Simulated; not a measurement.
Input file:

```yaml
crystal:
  periodic: [false, false, false]
  atoms:
    - {symbol: B, position_ang: [0.000000, 0.000000, 1.097276]}
    - {symbol: B, position_ang: [0.000000, 0.000000, -1.409724]}
    - {symbol: H, position_ang: [0.000000, 1.047868, 1.675638]}
    - {symbol: H, position_ang: [0.000000, -1.047868, 1.675638]}
basis:
  gaussian: {orbitals: 6-31G, point_charges: [{charge: 0.50, position_ang: [3.507, 0.049, 0.849]}]}
magnetization: {spin_polarized: false, initial_magnetization: 2}
correlation: {method: fic_nevpt4_sd, electrons: all, active_space: {window: {electrons: 8, orbitals: 7}, states: [{multiplicity: 3, weights: [0.5, 1]}], root: 1}}
scf: {lower_state_search: light}
```

```sh
$ dft run in.yaml --threads 1 --pin off --events-out ev --progress --plain --max-ram 2393MiB
```

The program prints:

```
507 factors; integrals over basis functions are off by at most 1.1e-7 eV
mean field evaluation 1: about -1365.7038 eV, gradient 1.2e1 eV
mean field evaluation 2: about -1365.7017 eV, gradient 1.2e1 eV
mean field evaluation 4: about -1367.4159 eV, gradient 3.1e0 eV
mean field evaluation 8: about -1367.5777 eV, gradient 1.7e0 eV
mean field evaluation 16: about -1367.8879 eV, gradient 3.5e-2 eV
mean field evaluation 32: about -1367.5696 eV, gradient 2.1e0 eV
mean field evaluation 64: about -1367.4139 eV, gradient 4.9e-1 eV
mean field evaluation 96: about -1367.2602 eV, gradient 1.3e0 eV
mean field evaluation 128: about -1367.3652 eV, gradient 1.6e-1 eV
mean field evaluation 160: about -1367.3587 eV, gradient 2.7e-1 eV
mean field -1367.88794505 eV, -50.2689547928 hartree, gradient 2.4e-6 eV, S^2 2.000000; 12 other end points of the search recorded, 0 dependent functions left out
reference -1367.88794505 eV, -50.2689547928 hartree; 7, 5 occupied and 15, 17 virtual orbitals, 507 factors
state -1369.00635536 eV, -50.3100556137 hartree
state -1368.78914223 eV, -50.3020731785 hartree
state -1369.00635536 eV, -50.3100556137 hartree; corrected -1370.94307245 eV, -50.3812286540 hartree
state -1368.78914223 eV, -50.3020731785 hartree; corrected -1370.62066807 eV, -50.3693805116 hartree
Total energy: -1370.62066807 eV, -50.3693805116 hartree
```

Natural occupations, averaged over the states: 1.9997 1.9993 1.8950 0.9927 0.6809 0.3620 0.0704.

Ran on 1 thread of Arm Neoverse V1, shared host: 4.4 s wall, 0.15 GiB peak host memory.
